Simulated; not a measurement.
Molecular dynamics of BFH3N

Input:

```yaml
crystal:
  periodic: [false, false, false]
  atoms:
    - { symbol: B, position_ang: [0.371364, -0.336276, -0.165165] }
    - { symbol: "N", position_ang: [0.8023, 0.041554, 1.237654] }
    - { symbol: H, position_ang: [0.180471, 0.388755, 1.965519] }
    - { symbol: H, position_ang: [1.63878, -0.391399, 1.586896] }
    - { symbol: H, position_ang: [1.323199, 0.60649, 0.250955] }
    - { symbol: F, position_ang: [-0.965514, -0.309124, -0.253259] }
basis:
  gaussian: { orbitals: cc-pVDZ }
hamiltonian:
  xc: hf
md:
  timestep: 0.5
  n_steps: 200
  ensemble: nve
  temperature: 300.0
  initial_velocities: maxwell_boltzmann
  seed: 4164
```

Command:

```bash
$ dft run input.yaml --threads 1 --pin off --max-ram 2048MiB --backend cpu --events-out ev --progress --plain --runs-dir out
```

It starts at the highest image of a converged band. Of that band: Neighbouring images differ by up to 4.2 eV, so the band resolves the path poorly. A vibrational analysis at the climbing image gives one clearly imaginary mode, 1998i cm⁻¹: a first-order saddle point.

Output, in part (one step line in 4, the closing report, with atoms numbered from 0):

```
md step     0: t =     0.00 fs  T =   300.0 K  F+E_penalty+E_count = -4904.50956439 eV  E_kin = 0.155112 eV  conserved = -4904.35445239 eV  (34 SCF iters)
md step     4: t =     2.00 fs  T =   235.2 K  F+E_penalty+E_count = -4904.47567745 eV  E_kin = 0.121603 eV  conserved = -4904.35407480 eV  (24 SCF iters)
md step     8: t =     4.00 fs  T =   172.0 K  F+E_penalty+E_count = -4904.44284277 eV  E_kin = 0.088929 eV  conserved = -4904.35391362 eV  (24 SCF iters)
md step    12: t =     6.00 fs  T =   214.4 K  F+E_penalty+E_count = -4904.46458121 eV  E_kin = 0.110861 eV  conserved = -4904.35372032 eV  (24 SCF iters)
md step    16: t =     8.00 fs  T =   454.1 K  F+E_penalty+E_count = -4904.58821696 eV  E_kin = 0.234770 eV  conserved = -4904.35344727 eV  (24 SCF iters)
md step    20: t =    10.00 fs  T =  1037.4 K  F+E_penalty+E_count = -4904.88998528 eV  E_kin = 0.536382 eV  conserved = -4904.35360374 eV  (24 SCF iters)
md step    24: t =    12.00 fs  T =  1836.7 K  F+E_penalty+E_count = -4905.30572359 eV  E_kin = 0.949651 eV  conserved = -4904.35607256 eV  (24 SCF iters)
md step    28: t =    14.00 fs  T =  2233.7 K  F+E_penalty+E_count = -4905.51003440 eV  E_kin = 1.154907 eV  conserved = -4904.35512788 eV  (25 SCF iters)
md step    32: t =    16.00 fs  T =  2333.4 K  F+E_penalty+E_count = -4905.56174034 eV  E_kin = 1.206444 eV  conserved = -4904.35529658 eV  (25 SCF iters)
md step    36: t =    18.00 fs  T =  2374.8 K  F+E_penalty+E_count = -4905.58153994 eV  E_kin = 1.227874 eV  conserved = -4904.35366569 eV  (25 SCF iters)
md step    40: t =    20.00 fs  T =  2899.8 K  F+E_penalty+E_count = -4905.85560302 eV  E_kin = 1.499331 eV  conserved = -4904.35627209 eV  (23 SCF iters)
md step    44: t =    22.00 fs  T =  2951.1 K  F+E_penalty+E_count = -4905.88094422 eV  E_kin = 1.525838 eV  conserved = -4904.35510645 eV  (23 SCF iters)
md step    48: t =    24.00 fs  T =  2775.9 K  F+E_penalty+E_count = -4905.79096678 eV  E_kin = 1.435241 eV  conserved = -4904.35572621 eV  (23 SCF iters)
md step    52: t =    26.00 fs  T =  2481.5 K  F+E_penalty+E_count = -4905.63678683 eV  E_kin = 1.283013 eV  conserved = -4904.35377358 eV  (23 SCF iters)
md step    56: t =    28.00 fs  T =  2588.0 K  F+E_penalty+E_count = -4905.69198354 eV  E_kin = 1.338105 eV  conserved = -4904.35387805 eV  (22 SCF iters)
md step    60: t =    30.00 fs  T =  3016.1 K  F+E_penalty+E_count = -4905.91597448 eV  E_kin = 1.559439 eV  conserved = -4904.35653563 eV  (22 SCF iters)
md step    64: t =    32.00 fs  T =  3020.9 K  F+E_penalty+E_count = -4905.91628222 eV  E_kin = 1.561911 eV  conserved = -4904.35437079 eV  (22 SCF iters)
md step    68: t =    34.00 fs  T =  2941.3 K  F+E_penalty+E_count = -4905.87627499 eV  E_kin = 1.520793 eV  conserved = -4904.35548197 eV  (23 SCF iters)
md step    72: t =    36.00 fs  T =  2697.4 K  F+E_penalty+E_count = -4905.74755641 eV  E_kin = 1.394682 eV  conserved = -4904.35287457 eV  (22 SCF iters)
md step    76: t =    38.00 fs  T =  3120.2 K  F+E_penalty+E_count = -4905.96905730 eV  E_kin = 1.613267 eV  conserved = -4904.35578994 eV  (23 SCF iters)
md step    80: t =    40.00 fs  T =  3286.6 K  F+E_penalty+E_count = -4906.05331873 eV  E_kin = 1.699283 eV  conserved = -4904.35403619 eV  (22 SCF iters)
md step    84: t =    42.00 fs  T =  3384.3 K  F+E_penalty+E_count = -4906.10633914 eV  E_kin = 1.749840 eV  conserved = -4904.35649872 eV  (26 SCF iters)
md step    88: t =    44.00 fs  T =  3028.5 K  F+E_penalty+E_count = -4905.91951115 eV  E_kin = 1.565874 eV  conserved = -4904.35363739 eV  (23 SCF iters)
md step    92: t =    46.00 fs  T =  3009.9 K  F+E_penalty+E_count = -4905.91028500 eV  E_kin = 1.556239 eV  conserved = -4904.35404618 eV  (22 SCF iters)
md step    96: t =    48.00 fs  T =  3227.7 K  F+E_penalty+E_count = -4906.02478031 eV  E_kin = 1.668853 eV  conserved = -4904.35592741 eV  (23 SCF iters)
md step   100: t =    50.00 fs  T =  3213.9 K  F+E_penalty+E_count = -4906.01602917 eV  E_kin = 1.661722 eV  conserved = -4904.35430726 eV  (22 SCF iters)
md step   104: t =    52.00 fs  T =  3233.3 K  F+E_penalty+E_count = -4906.02717305 eV  E_kin = 1.671720 eV  conserved = -4904.35545347 eV  (23 SCF iters)
md step   108: t =    54.00 fs  T =  3054.3 K  F+E_penalty+E_count = -4905.93233229 eV  E_kin = 1.579184 eV  conserved = -4904.35314816 eV  (31 SCF iters)
md step   112: t =    56.00 fs  T =  3371.2 K  F+E_penalty+E_count = -4906.09901450 eV  E_kin = 1.743040 eV  conserved = -4904.35597442 eV  (23 SCF iters)
md step   116: t =    58.00 fs  T =  3380.0 K  F+E_penalty+E_count = -4906.10133988 eV  E_kin = 1.747610 eV  conserved = -4904.35372954 eV  (22 SCF iters)
md step   120: t =    60.00 fs  T =  3483.0 K  F+E_penalty+E_count = -4906.15767565 eV  E_kin = 1.800860 eV  conserved = -4904.35681578 eV  (22 SCF iters)
md step   124: t =    62.00 fs  T =  3142.5 K  F+E_penalty+E_count = -4905.97812272 eV  E_kin = 1.624815 eV  conserved = -4904.35330766 eV  (23 SCF iters)
md step   128: t =    64.00 fs  T =  3218.8 K  F+E_penalty+E_count = -4906.01870513 eV  E_kin = 1.664257 eV  conserved = -4904.35444854 eV  (22 SCF iters)
md step   132: t =    66.00 fs  T =  3437.8 K  F+E_penalty+E_count = -4906.13200584 eV  E_kin = 1.777492 eV  conserved = -4904.35451414 eV  (22 SCF iters)
md step   136: t =    68.00 fs  T =  3685.1 K  F+E_penalty+E_count = -4906.26164271 eV  E_kin = 1.905318 eV  conserved = -4904.35632426 eV  (25 SCF iters)
md step   140: t =    70.00 fs  T =  3486.7 K  F+E_penalty+E_count = -4906.15747669 eV  E_kin = 1.802742 eV  conserved = -4904.35473446 eV  (22 SCF iters)
md step   144: t =    72.00 fs  T =  3214.6 K  F+E_penalty+E_count = -4906.01582428 eV  E_kin = 1.662065 eV  conserved = -4904.35375881 eV  (23 SCF iters)
md step   148: t =    74.00 fs  T =  3322.6 K  F+E_penalty+E_count = -4906.07378471 eV  E_kin = 1.717940 eV  conserved = -4904.35584450 eV  (23 SCF iters)
md step   152: t =    76.00 fs  T =  3252.9 K  F+E_penalty+E_count = -4906.03551720 eV  E_kin = 1.681893 eV  conserved = -4904.35362423 eV  (22 SCF iters)
md step   156: t =    78.00 fs  T =  3365.8 K  F+E_penalty+E_count = -4906.09664544 eV  E_kin = 1.740237 eV  conserved = -4904.35640854 eV  (22 SCF iters)
md step   160: t =    80.00 fs  T =  3088.4 K  F+E_penalty+E_count = -4905.95039102 eV  E_kin = 1.596836 eV  conserved = -4904.35355532 eV  (23 SCF iters)
md step   164: t =    82.00 fs  T =  3209.2 K  F+E_penalty+E_count = -4906.01388505 eV  E_kin = 1.659293 eV  conserved = -4904.35459238 eV  (22 SCF iters)
md step   168: t =    84.00 fs  T =  3414.9 K  F+E_penalty+E_count = -4906.12059331 eV  E_kin = 1.765633 eV  conserved = -4904.35496028 eV  (23 SCF iters)
md step   172: t =    86.00 fs  T =  3658.7 K  F+E_penalty+E_count = -4906.24796486 eV  E_kin = 1.891683 eV  conserved = -4904.35628160 eV  (21 SCF iters)
md step   176: t =    88.00 fs  T =  3503.9 K  F+E_penalty+E_count = -4906.16651148 eV  E_kin = 1.811659 eV  conserved = -4904.35485268 eV  (22 SCF iters)
md step   180: t =    90.00 fs  T =  3189.9 K  F+E_penalty+E_count = -4906.00295801 eV  E_kin = 1.649331 eV  conserved = -4904.35362709 eV  (22 SCF iters)
md step   184: t =    92.00 fs  T =  3254.7 K  F+E_penalty+E_count = -4906.03837133 eV  E_kin = 1.682785 eV  conserved = -4904.35558643 eV  (23 SCF iters)
md step   188: t =    94.00 fs  T =  3325.1 K  F+E_penalty+E_count = -4906.07291934 eV  E_kin = 1.719210 eV  conserved = -4904.35370953 eV  (22 SCF iters)
md step   192: t =    96.00 fs  T =  3557.1 K  F+E_penalty+E_count = -4906.19545903 eV  E_kin = 1.839181 eV  conserved = -4904.35627792 eV  (22 SCF iters)
md step   196: t =    98.00 fs  T =  3322.8 K  F+E_penalty+E_count = -4906.07217358 eV  E_kin = 1.718009 eV  conserved = -4904.35416443 eV  (22 SCF iters)
md step   200: t =   100.00 fs  T =  3316.0 K  F+E_penalty+E_count = -4906.06956847 eV  E_kin = 1.714479 eV  conserved = -4904.35508939 eV  (31 SCF iters)
Total energy: -4906.06956847 eV, -180.2947311880 hartree
Atom 0 at    -1.503404    -0.915966    -1.695418 Å, force     1.889053     0.400848     1.326470 eV/Å
Atom 1 at     1.449555     0.880961     3.046403 Å, force     1.497076    -0.784595    -1.034547 eV/Å
Atom 2 at     1.041954     1.674796     2.542886 Å, force    -0.550464    -1.178741     0.451815 eV/Å
Atom 3 at     2.253439     0.623105     2.438326 Å, force    -0.852557     0.339791     0.958105 eV/Å
Atom 4 at     0.902362     0.004037     3.080268 Å, force    -0.094706     1.622788    -0.378114 eV/Å
Atom 5 at    -0.431974    -0.688251    -0.942017 Å, force    -1.888402    -0.400091    -1.323729 eV/Å
Dipole moment:     0.005410    -0.080885    -0.265255 e Å
```

All steps were run. The conserved energy stayed within 0.48 meV per atom of its start (net change -0.11 meV per atom), so the integration is sound. The kinetic energy rose, since the run started high on the potential surface and went downhill. It ends in pieces (BF + H3N), so much of that is their flight and rotation, not heat. A run of 0.1 ps of so small a system gives no equilibrium averages. The orbitals stay closed-shell, which can raise the energy where a bond breaks towards radicals; this wasn't checked here.

Between its relaxed ends the band would form N2–H5 and break B1–N2, B1–H5. These pairs go: N2–H5 1.25 → 1.03 Å, B1–N2 1.52 → 5.87 Å, B1–H5 1.40 → 5.43 Å. In the last frame they stand as after the step (other bonds may differ from the relaxed reactants and products). It ends as BF + H3N. Pairs count as bonded within 1.25 times the sum of covalent radii (0.12 Å more for H–H).

Last frame:

```xyz
6
Properties=species:S:1:pos:R:3
B -1.503 -0.916 -1.695
N 1.450 0.881 3.046
H 1.042 1.675 2.543
H 2.253 0.623 2.438
H 0.902 0.004 3.080
F -0.432 -0.688 -0.942
```

The run took 84 s on 1 thread of Arm Neoverse V1 (shared host), peak memory 0.086 GiB.
